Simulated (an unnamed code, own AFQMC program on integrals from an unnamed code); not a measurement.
# CHSi (quartet): quantum Monte Carlo beside coupled cluster at angle Si1–C2–H3 = 155.7°, cc-pVDZ, part 2 of 2

unnamed code, Gaussian basis, and an in-house AFQMC program on its integrals; all values are calculated; cc-pVDZ, frozen cores. Earlier steps stand in the parts before.

## (10) Phaseless AFQMC, CISD trial on UHF

It reads the integrals that the CCSD(T) run on this determinant wrote.

Command:

```sh
> afqmc ham --method phaseless --trial cisd --walkers 60 --populations 1 --least-time 40 --time-step 0.005 --steps-per-block 50 --equilibration-blocks 28 --max-blocks 300 --target-error 0.00036 --factor-cut 1e-05 --start spin_pure --seed 3948 --release-times 0.24,0.51,0.99,1.62,2.4 --release-step 0.03 --release-every 4 --taylor-order 6
```

Standard output:

```text
orbitals 31  electrons 6 3  factors 222 of 362
reference energy -327.21912024 Eh
CCSD correlation -0.17574281 Eh in 14 cycles, weight of the determinant in the CISD state 0.8862
energy of the start -327.393714 Eh
 block  time / (1/Eh)  mean weight  energy / Eh
     1     0.250  1.0006  -327.392372
     2     0.500  0.9990  -327.393111
     3     0.750  0.9994  -327.395044
     4     1.000  0.9993  -327.395725
     5     1.250  0.9999  -327.396283
     6     1.500  1.0001  -327.397708
     7     1.750  1.0004  -327.395678
     8     2.000  0.9993  -327.395162
     9     2.250  1.0007  -327.397348
    10     2.500  1.0004  -327.397424
    11     2.750  1.0006  -327.400354
    16     4.000  1.0016  -327.401777
    21     5.250  1.0003  -327.399653
    26     6.500  0.9999  -327.398520
    31     7.750  0.9996  -327.402605
    36     9.000  0.9981  -327.403433
    41    10.250  0.9988  -327.401096
    46    11.500  1.0017  -327.400503
    51    12.750  0.9997  -327.399437
    56    14.000  1.0004  -327.399216
    61    15.250  1.0015  -327.404058
    66    16.500  1.0020  -327.400767
    71    17.750  1.0013  -327.402988
    76    19.000  1.0012  -327.401880
    81    20.250  1.0006  -327.399345
    86    21.500  1.0011  -327.397355
    91    22.750  1.0002  -327.398832
    96    24.000  1.0000  -327.400947
   101    25.250  0.9987  -327.398809
   106    26.500  0.9994  -327.398303
   111    27.750  0.9992  -327.396742
   116    29.000  0.9984  -327.401330
   121    30.250  0.9984  -327.396243
   126    31.500  1.0000  -327.397000
   131    32.750  1.0004  -327.399653
   136    34.000  1.0029  -327.409200
   141    35.250  1.0006  -327.398413
   146    36.500  1.0012  -327.400057
   151    37.750  1.0004  -327.398343
   156    39.000  1.0008  -327.406110
   161    40.250  1.0013  -327.396780
   166    41.500  1.0001  -327.400893
   171    42.750  1.0002  -327.399857
   176    44.000  0.9994  -327.403030
   181    45.250  0.9996  -327.401955
   186    46.500  1.0010  -327.401073
   191    47.750  0.9996  -327.398801
   196    49.000  1.0007  -327.405774
   201    50.250  1.0005  -327.398652
   206    51.500  1.0004  -327.397852
   211    52.750  0.9994  -327.403525
   216    54.000  0.9992  -327.398604
blocks merged  error / Eh  count
     1  0.000217  190
     2  0.000274  95
     4  0.000339  47
     8  0.000327  23
    16  0.000208  11
released: time / (1/Eh)  energy / Eh  error  mean overlap
  0.24  -327.401059  0.000416  0.9984
  0.51  -327.401371  0.000356  0.9949
  0.99  -327.401336  0.000386  0.9853
  1.62  -327.401387  0.000417  0.9623
  2.40  -327.401563  0.000499  0.9575
energy -327.400669 +/- 0.000339 Eh
```

Hardware: 1 thread of Arm Neoverse V2, shared host.

Energy -8909.0261 ± 0.0092 eV. Caveats: constraint bias not in the error.

## (11) Phaseless AFQMC, CISD trial on UHF (settings varied)

It reads the integrals that the CCSD(T) run on this determinant wrote.

Command:

```sh
> afqmc ham --method phaseless --trial cisd --walkers 80 --populations 1 --least-time 40 --time-step 0.01 --steps-per-block 10 --equilibration-blocks 30 --max-blocks 600 --target-error 0.00072 --factor-cut 0.0001 --start spin_pure --seed 6965 --release-times 0.3,0.6,0.9,1.2 --release-step 0.05 --release-every 10 --taylor-order 6
```

Standard output:

```text
orbitals 31  electrons 6 3  factors 188 of 362
reference energy -327.21912024 Eh
CCSD correlation -0.17574183 Eh in 14 cycles, weight of the determinant in the CISD state 0.8862
energy of the start -327.393713 Eh
 block  time / (1/Eh)  mean weight  energy / Eh
     1     0.100  1.0000  -327.392722
     2     0.200  1.0024  -327.392461
     3     0.300  1.0002  -327.392589
     4     0.400  1.0004  -327.393228
     5     0.500  0.9997  -327.393704
     6     0.600  0.9988  -327.394529
     7     0.700  0.9986  -327.394983
     8     0.800  1.0000  -327.395744
     9     0.900  0.9983  -327.396258
    10     1.000  0.9999  -327.397142
    11     1.100  1.0040  -327.396866
    21     2.100  0.9984  -327.397980
    31     3.100  0.9985  -327.402530
    41     4.100  1.0012  -327.399093
    51     5.100  0.9991  -327.402772
    61     6.100  1.0001  -327.399046
    71     7.100  1.0001  -327.403678
    81     8.100  0.9988  -327.402941
    91     9.100  1.0010  -327.400958
   101    10.100  1.0011  -327.398322
   111    11.100  1.0011  -327.397222
   121    12.100  1.0008  -327.400293
   131    13.100  1.0017  -327.399316
   141    14.100  1.0007  -327.399186
   151    15.100  1.0012  -327.401995
   161    16.100  0.9994  -327.396521
   171    17.100  1.0021  -327.396445
   181    18.100  1.0012  -327.400581
   191    19.100  0.9980  -327.397929
   201    20.100  1.0019  -327.400906
   211    21.100  0.9996  -327.403286
   221    22.100  0.9987  -327.399570
   231    23.100  1.0019  -327.400632
   241    24.100  0.9985  -327.399677
   251    25.100  1.0044  -327.400232
   261    26.100  0.9987  -327.401937
   271    27.100  1.0010  -327.403035
   281    28.100  1.0020  -327.403209
   291    29.100  0.9992  -327.404311
   301    30.100  1.0012  -327.400443
   311    31.100  1.0017  -327.398940
   321    32.100  0.9974  -327.400698
   331    33.100  0.9997  -327.398398
   341    34.100  1.0032  -327.399024
   351    35.100  0.9977  -327.396873
   361    36.100  0.9975  -327.401400
   371    37.100  1.0021  -327.401300
   381    38.100  1.0008  -327.398935
   391    39.100  0.9998  -327.401189
   401    40.100  1.0007  -327.399840
   411    41.100  1.0020  -327.401017
   421    42.100  1.0005  -327.403534
blocks merged  error / Eh  count
     1  0.000109  400
     2  0.000145  200
     4  0.000185  100
     8  0.000227  50
    16  0.000266  25
    32  0.000304  12
released: time / (1/Eh)  energy / Eh  error  mean overlap
  0.30  -327.400276  0.000316  1.0120
  0.60  -327.400676  0.000354  1.0005
  0.90  -327.401209  0.000332  0.9903
  1.20  -327.400975  0.000278  0.9941
energy -327.400156 +/- 0.000266 Eh
```

Hardware: 1 thread of Arm Neoverse V2, shared host.

Energy -8909.0121 ± 0.0072 eV. Caveats: constraint bias not in the error.

## (12) Phaseless AFQMC, single-determinant trial on UHF (settings varied)

It reads the integrals that the CCSD(T) run on this determinant wrote.

Command:

```sh
> afqmc ham --method phaseless --trial hf --walkers 20 --populations 1 --least-time 40 --time-step 0.5 --steps-per-block 5 --equilibration-blocks 10 --max-blocks 100 --target-error 0.00072 --factor-cut 1e-05 --start determinant --seed 8215 --taylor-order 6
```

Standard output:

```text
orbitals 31  electrons 6 3  factors 222 of 362
reference energy -327.21912024 Eh
CCSD correlation -0.17574281 Eh in 14 cycles, weight of the determinant in the CISD state 0.8862
energy of the start -327.219120 Eh
 block  time / (1/Eh)  mean weight  energy / Eh
     1     2.500  1.7107  -327.396860
     2     5.000  1.6097  -327.435178
     3     7.500  1.2124  -327.390555
     4    10.000  1.0286  -327.399134
     5    12.500  1.5685  -327.338546
     6    15.000  1.0075  -327.341871
     7    17.500  0.8139  -327.405892
     8    20.000  1.2772  -327.366542
     9    22.500  0.9142  -327.353542
    10    25.000  1.2658  -327.434259
    11    27.500  0.9372  -327.357863
    13    32.500  1.3049  -327.398017
    15    37.500  1.2917  -327.382260
    17    42.500  1.9373  -327.365330
    19    47.500  0.9567  -327.397669
    21    52.500  0.7739  -327.395207
    23    57.500  0.8886  -327.381061
    25    62.500  0.9719  -327.487709
    27    67.500  1.3363  -327.391238
    29    72.500  1.1684  -327.468034
    31    77.500  0.8576  -327.408448
    33    82.500  1.1814  -327.405544
    35    87.500  0.8968  -327.403617
    37    92.500  0.9598  -327.501978
    39    97.500  0.8277  -327.403479
    41   102.500  0.8937  -327.363935
    43   107.500  1.1734  -327.355167
    45   112.500  0.9998  -327.507241
    47   117.500  1.5665  -327.400353
    49   122.500  1.0584  -327.406418
    51   127.500  0.8906  -327.389717
    53   132.500  1.0407  -327.390633
    55   137.500  1.1489  -327.373640
    57   142.500  0.6351  -327.369764
    59   147.500  0.8804  -327.388003
    61   152.500  0.7194  -327.411278
    63   157.500  1.0345  -327.427821
    65   162.500  0.8985  -327.363593
    67   167.500  0.7933  -327.372434
    69   172.500  1.0166  -327.387859
    71   177.500  0.8101  -327.390366
    73   182.500  1.4424  -327.443732
    75   187.500  0.7798  -327.440291
    77   192.500  1.4505  -327.413312
    79   197.500  1.2638  -327.420428
    81   202.500  0.7429  -327.342429
    83   207.500  1.1266  -327.401951
    85   212.500  1.4909  -327.354311
    87   217.500  1.1047  -327.373313
    89   222.500  0.9203  -327.372102
    91   227.500  0.5853  -327.369530
    93   232.500  0.9629  -327.376561
    95   237.500  0.9128  -327.382514
    97   242.500  0.8871  -327.399566
    99   247.500  1.0392  -327.375780
   101   252.500  0.8280  -327.491210
   103   257.500  1.6822  -327.346284
   105   262.500  1.2130  -327.446580
   107   267.500  0.9169  -327.378105
   109   272.500  0.9406  -327.365968
blocks merged  error / Eh  count
     1  0.003650  100
     2  0.003759  50
     4  0.003712  25
     8  0.004278  12
energy -327.395925 +/- 0.003759 Eh
```

Hardware: 1 thread of Arm Neoverse V2, shared host.

Energy -8908.8970 ± 0.1023 eV. The run doesn't count as converged. Caveats: constraint bias not in the error; walkers die often; error above the target.

## (13) All levels side by side

On the UHF determinant, counted from CCSDT(Q) (a yardstick, not exact):

```
                                              level  energy (eV)  from CCSDT(Q) (meV)  statistical error (meV)
                                                 HF   -8904.0859              +4951.9                                  
                                                MP2   -8907.8940              +1143.8                                  
                                               CCSD   -8908.8681               +169.7                                  
                                            CCSD(T)   -8908.9974                +40.4                                  
                                           CCSDT(Q)   -8909.0378                  0.0                                  
Phaseless AFQMC, CISD trial, step 0.005, 60 walkers   -8909.0261                +11.7                      9.2
 Phaseless AFQMC, CISD trial, step 0.01, 80 walkers   -8909.0121                +25.7                      7.2
```

The functionals' totals stand on their own zeros and serve differences with other points: PBE -8919.040 eV; r2SCAN -8923.199 eV; PBE0 -8919.973 eV; B3LYP -8925.102 eV; wB97M-V -8923.526 eV; B2PLYP -8919.977 eV.

## (14) Outcome

What follows sums up all 2 parts.

```
                                        quantity            value
                    CCSD(T) on UHF from CCSDT(Q)        +40.4 meV
Phaseless AFQMC, CISD trial on UHF from CCSDT(Q)  +11.7 ± 9.2 meV
```

What this shows: On UHF the phaseless walk with the CISD trial lies +11.7 meV from CCSDT(Q), within three error bars. Error bars are statistical and leave out the constraint, the time step and what remains of the start.
